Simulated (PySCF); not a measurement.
**UHF/3-21G run of OH (SMILES [OH])**

What is the vertical electron affinity of OH at UHF/3-21G? Input form: a Python script.

The calculation is run with PySCF 2.14.0.

2 further runs of the same task are left out: 2 set aside as unsound or not needed. Runs told in other sessions of the task aren't counted.

## 1. The structure to begin with

The species is OH (2 atoms), meant as a doublet with charge 0. SMILES: `[OH]`. The shape is that of a GFN2-xTB optimisation.

Bond lengths: O1–H2 0.963 Å.

## 2. The energy at UHF/3-21G

File job.py:

```python
from pyscf import gto, scf

mol = gto.Mole()
mol.atom = [
    ('O', (0.411770, -0.131830, 0.212430)),
    ('H', (-0.411770, 0.131830, -0.212430)),
]
mol.basis = '3-21g'
mol.max_memory = 1860
mol.spin = 1
mol.verbose = 3
mol.build()

hf = scf.UHF(mol)
hf.conv_tol = 1e-10
hf.kernel()
if not hf.converged:
    hf = hf.newton().run(hf.mo_coeff, hf.mo_occ)

etot = hf.e_tot
print('E = %.10f Eh' % etot)
```

Run with:

```console
OMP_NUM_THREADS=1 python job.py
```

Log:

```text
converged SCF energy = -74.9697911324913  <S^2> = 0.75296573  2S+1 = 2.0029635
E = -74.9697911325 Eh
```

It took 0.6 s on 1 thread of Arm Neoverse V1, shared host; peak memory 0.097 GiB.

## 3. The singlet anion, same level

File input.py:

```python
from pyscf import gto, scf

mol = gto.M(
    atom='O 0.411770 -0.131830 0.212430; H -0.411770 0.131830 -0.212430',
    verbose=3,
    charge=-1,
    spin=0,
    basis='3-21g',
    max_memory=1860,
)

mf = scf.RHF(mol)
mf.conv_tol = 1e-10
mf.kernel()
if not mf.converged:
    mf = mf.newton().run(mf.mo_coeff, mf.mo_occ)

energy = mf.e_tot
print('E = %.10f Eh' % energy)
```

Run with:

```console
OMP_NUM_THREADS=1 python input.py
```

Log:

```text
converged SCF energy = -74.8658724947685
E = -74.8658724948 Eh
```

Wall time 0.6 s (1 thread of Arm Neoverse V1, shared host); peak memory 0.098 GiB.

## 4. Outcome

At UHF/3-21G:

| quantity | value |
| --- | --- |
| doublet OH: total energy | -74.96979 Eh |
| doublet OH: dipole moment | 1.99 D |
| doublet OH: HOMO energy (highest over α and β) | -13.11 eV |
| doublet OH: LUMO energy (lowest over α and β) | 4.79 eV |
| doublet OH: ⟨S²⟩ | 0.753 |
| singlet anion: total energy | -74.86587 Eh |
| singlet anion: HOMO energy | 0.57 eV |
| singlet anion: LUMO energy | 18.13 eV |
| singlet anion: HOMO–LUMO gap (to an unbound level, set by the basis) | 17.56 eV |
| vertical electron affinity (to the singlet anion) | -2.828 eV |

In words: The anion lies 2.83 eV (273 kJ/mol) above the neutral: the electron isn't bound at this level, and such a value depends on the basis. Without diffuse functions anions come out too high. Hartree–Fock misses the correlation that binds many anions. The HOMO (singlet anion) lies at positive energy, 0.57 eV: the electron is unbound at this level or held by a compact basis; values depend on the basis.
